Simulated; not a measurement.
## Nudged elastic band run: AlH₃O₂

The input (input.yaml):

```yaml
crystal:
  periodic: [false, false, false]
  atoms:
    - { symbol: Al, position_ang: [0.25055, -0.293399, 0.288718] }
    - { symbol: H, position_ang: [0.056085, -0.249665, 1.865199] }
    - { symbol: O, position_ang: [1.792319, -0.335508, -0.462403] }
    - { symbol: H, position_ang: [2.630071, -0.335073, 0.027585] }
    - { symbol: O, position_ang: [-1.061565, -0.30278, -0.816335] }
    - { symbol: H, position_ang: [-1.993661, -0.282175, -0.546762] }
basis:
  gaussian: { orbitals: def2-SVP }
hamiltonian:
  xc: blyp
  dispersion: d4
neb:
  order_check: false
  images: 7
  f_tol: 0.05
  max_iterations: 60
  final_atoms:
    - { symbol: Al, position_ang: [-0.38851167, 1.00698585, 0.38232641] }
    - { symbol: H, position_ang: [1.71188821, -0.62908478, 1.32486003] }
    - { symbol: O, position_ang: [1.50978004, -0.19039499, 0.47196555] }
    - { symbol: H, position_ang: [0.98712431, -0.85003167, -0.06997254] }
    - { symbol: O, position_ang: [-0.68598297, -0.46772709, -0.59944052] }
    - { symbol: H, position_ang: [-1.46049892, -0.66834732, -1.15373692] }
  initial_path:
    images:
      - { positions_ang: [[0.25055, -0.293399, 0.288718], [0.056085, -0.249665, 1.865199], [1.792319, -0.335508, -0.462403], [2.630071, -0.335073, 0.027585], [-1.061565, -0.30278, -0.816335], [-1.993661, -0.282175, -0.546762]] }
      - { positions_ang: [[0.18371533, -0.22265401, 0.23059237], [0.30445438, -0.24232443, 1.75904324], [1.82698277, -0.24314362, -0.24452823], [2.54369888, -0.46424177, 0.03984067], [-1.18547937, -0.20854382, -0.82015339], [-1.99957299, -0.41769236, -0.60879266]] }
      - { positions_ang: [[0.11688067, -0.15190901, 0.17246673], [0.55282376, -0.23498386, 1.65288748], [1.86164653, -0.15077925, -0.02665346], [2.45732676, -0.59341053, 0.05209635], [-1.30939374, -0.11430763, -0.82397179], [-2.00548498, -0.55320971, -0.67082331]] }
      - { positions_ang: [[0.050046, -0.08116402, 0.1143411], [0.80119314, -0.22764329, 1.54673172], [1.8963103, -0.05841487, 0.19122131], [2.37095463, -0.7225793, 0.06435202], [-1.43330811, -0.02007145, -0.82779018], [-2.01139697, -0.68872707, -0.73285397]] }
      - { positions_ang: [[-0.01678867, -0.01041903, 0.05621547], [1.04956252, -0.22030272, 1.44057596], [1.93097407, 0.0339495, 0.40909608], [2.28458251, -0.85174807, 0.0766077], [-1.55722248, 0.07416473, -0.83160857], [-2.01730896, -0.82424442, -0.79488463]] }
      - { positions_ang: [[-0.10971942, 0.24393219, 0.1377432], [1.21514395, -0.32249823, 1.41164698], [1.82567556, -0.02213662, 0.42481344], [1.96021796, -0.85131897, 0.03996264], [-1.3394126, -0.06130822, -0.77356656], [-1.87810645, -0.78527015, -0.8845977]] }
      - { positions_ang: [[-0.20265017, 0.49828341, 0.21927094], [1.38072537, -0.42469375, 1.382718], [1.72037705, -0.07822274, 0.44053081], [1.63585341, -0.85088987, 0.00331758], [-1.12160272, -0.19678118, -0.71552455], [-1.73890394, -0.74629587, -0.97431077]] }
      - { positions_ang: [[-0.29558092, 0.75263463, 0.30079867], [1.54630679, -0.52688926, 1.35378901], [1.61507855, -0.13430886, 0.45624818], [1.31148886, -0.85046077, -0.03332748], [-0.90379285, -0.33225413, -0.65748254], [-1.59970143, -0.7073216, -1.06402385]] }
      - { positions_ang: [[-0.38851167, 1.00698585, 0.38232641], [1.71188821, -0.62908478, 1.32486003], [1.50978004, -0.19039499, 0.47196555], [0.98712431, -0.85003167, -0.06997254], [-0.68598297, -0.46772709, -0.59944052], [-1.46049892, -0.66834732, -1.15373692]] }
```

Command:

```bash
$ dft run input.yaml --threads 1 --pin off --max-ram 2048MiB --backend cpu --events-out ev --progress --plain --runs-dir out
```

Output, in part (warnings, iteration lines, the closing report on the highest movable image, with atoms numbered from 0):

```
NEB end point (image 0): max|allowed force component| = 1.744e-2 eV/Å (the criterion of neb.relax_end_points is 1.000e-2)
NEB end point (image 8): max|allowed force component| = 9.266e-3 eV/Å (the criterion of neb.relax_end_points is 1.000e-2)
NEB iter   1: max|band force component| = 2.186e1 eV/Å  barrier→ = 4.0452 eV  barrier← = 2.6997 eV  Δτ_max = 0.1970 Å  (233 SCF iters)
NEB iter   2: max|band force component| = 3.871e0 eV/Å  barrier→ = 3.1306 eV  barrier← = 1.7851 eV  Δτ_max = 0.1969 Å  (228 SCF iters)
NEB iter   3: max|band force component| = 1.389e0 eV/Å  barrier→ = 2.8889 eV  barrier← = 1.5435 eV  Δτ_max = 0.1948 Å  (217 SCF iters)
NEB iter   4: max|band force component| = 1.187e0 eV/Å  barrier→ = 2.7311 eV  barrier← = 1.3857 eV  Δτ_max = 0.1959 Å  (212 SCF iters)
NEB iter   5: max|band force component| = 8.704e-1 eV/Å  barrier→ = 2.6775 eV  barrier← = 1.3320 eV  Δτ_max = 0.1916 Å  (218 SCF iters)
NEB iter   6: max|band force component| = 1.359e0 eV/Å  barrier→ = 2.6305 eV  barrier← = 1.2850 eV  Δτ_max = 0.1000 Å  (219 SCF iters)
NEB iter   7: max|band force component| = 7.309e-1 eV/Å  barrier→ = 2.6202 eV  barrier← = 1.2747 eV  Δτ_max = 0.0499 Å  (194 SCF iters)
NEB iter   8: max|band force component| = 6.758e-1 eV/Å  barrier→ = 2.5875 eV  barrier← = 1.2420 eV  CI = image 4  Δτ_max = 0.0963 Å  (190 SCF iters)
NEB iter   9: max|band force component| = 3.120e-1 eV/Å  barrier→ = 2.6375 eV  barrier← = 1.2920 eV  CI = image 4  Δτ_max = 0.0594 Å  (196 SCF iters)
NEB iter  10: max|band force component| = 8.963e-2 eV/Å  barrier→ = 2.6319 eV  barrier← = 1.2864 eV  CI = image 4  Δτ_max = 0.0622 Å  (192 SCF iters)
NEB iter  11: max|band force component| = 1.575e-1 eV/Å  barrier→ = 2.6268 eV  barrier← = 1.2813 eV  CI = image 4  Δτ_max = 0.0309 Å  (190 SCF iters)
NEB iter  12: max|band force component| = 6.696e-2 eV/Å  barrier→ = 2.6261 eV  barrier← = 1.2806 eV  CI = image 4  Δτ_max = 0.0150 Å  (197 SCF iters)
NEB iter  13: max|band force component| = 4.958e-2 eV/Å  barrier→ = 2.6258 eV  barrier← = 1.2804 eV  CI = image 4  Δτ_max = 0.0000 Å  (379 SCF iters)
Total energy: -10733.92618829 eV, -394.4645117033 hartree
Atom 0 at    -0.195285     0.100338     0.535577 Å, force     0.008156     0.005095     0.003889 eV/Å
Atom 1 at     1.191668    -0.172732     1.557965 Å, force    -0.006446     0.001980     0.001235 eV/Å
Atom 2 at     1.644892    -0.024831     0.252467 Å, force    -0.011205    -0.011580     0.001522 eV/Å
Atom 3 at     2.128049    -0.773380    -0.179555 Å, force     0.007471     0.006250    -0.002969 eV/Å
Atom 4 at    -1.064687    -0.428756    -0.862850 Å, force     0.004293    -0.003560    -0.016317 eV/Å
Atom 5 at    -2.030838    -0.499239    -0.947603 Å, force    -0.002269     0.001814     0.012640 eV/Å
Dipole moment:    -0.087205    -0.226963    -0.107140 e Å
```

The forces met the threshold. A vibrational analysis at the climbing image gives one clearly imaginary mode, 1257i cm⁻¹: a first-order saddle point. The orbitals stay closed-shell, which can raise the energy where a bond breaks towards radicals; this wasn't checked here.

Final band (atoms are numbered from 1 in the order of the input):

```json
{"image": "0", "path coordinate (Å)": "0.00", "energy (kcal/mol)": "0.0", "Al1–H2 (Å)": "1.59", "Al1–O3 (Å)": "1.72", "H2–O3 (Å)": "2.91"}
{"image": "1", "path coordinate (Å)": "0.56", "energy (kcal/mol)": "2.3", "Al1–H2 (Å)": "1.59", "Al1–O3 (Å)": "1.71", "H2–O3 (Å)": "2.86"}
{"image": "2", "path coordinate (Å)": "1.13", "energy (kcal/mol)": "9.9", "Al1–H2 (Å)": "1.57", "Al1–O3 (Å)": "1.71", "H2–O3 (Å)": "2.53"}
{"image": "3", "path coordinate (Å)": "1.69", "energy (kcal/mol)": "36.7", "Al1–H2 (Å)": "1.60", "Al1–O3 (Å)": "1.74", "H2–O3 (Å)": "1.98"}
{"image": "4", "path coordinate (Å)": "2.26", "energy (kcal/mol)": "60.6", "Al1–H2 (Å)": "1.74", "Al1–O3 (Å)": "1.87", "H2–O3 (Å)": "1.39"}
{"image": "5", "path coordinate (Å)": "2.80", "energy (kcal/mol)": "40.2", "Al1–H2 (Å)": "2.19", "Al1–O3 (Å)": "2.10", "H2–O3 (Å)": "1.00"}
{"image": "6", "path coordinate (Å)": "3.33", "energy (kcal/mol)": "34.5", "Al1–H2 (Å)": "2.61", "Al1–O3 (Å)": "2.19", "H2–O3 (Å)": "0.98"}
{"image": "7", "path coordinate (Å)": "3.87", "energy (kcal/mol)": "32.3", "Al1–H2 (Å)": "2.77", "Al1–O3 (Å)": "2.21", "H2–O3 (Å)": "0.98"}
{"image": "8", "path coordinate (Å)": "4.41", "energy (kcal/mol)": "31.0", "Al1–H2 (Å)": "2.82", "Al1–O3 (Å)": "2.25", "H2–O3 (Å)": "0.98"}
```

The run took 2.1 min on 1 thread of Intel(R) Xeon(R) Platinum 8259CL CPU @ 2.50GHz (Skylake/Cascade Lake) (shared host), peak memory 0.13 GiB.
